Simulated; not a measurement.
fcc Ir was calculated with PBE (PAW).

A relaxed, unreconstructed slab of the (211) face has 24 atoms, two equal faces of 18.358 Å² each and an energy of -286441.1998 eV. A bulk cell of 6 atoms with the same orientation and in-plane k mesh has -71611.8731 eV. Energies are extrapolated to zero smearing.

Settings: plane-wave cutoff 500 eV, 8×20×1 k mesh (along the axes of the cell as run), Fermi–Dirac smearing 0.1 eV, scalar-relativistic PAW data made under PBE.

Worked out: γ = (E_slab − N E_bulk per atom)/2A = [-286441.1998 − 24 × (-71611.8731/6)]/(2 × 18.358) = 0.1714 eV/Å². With 16.022 J/m² per eV/Å² this is 2.75 J/m², or 3.15 eV per surface cell and face.
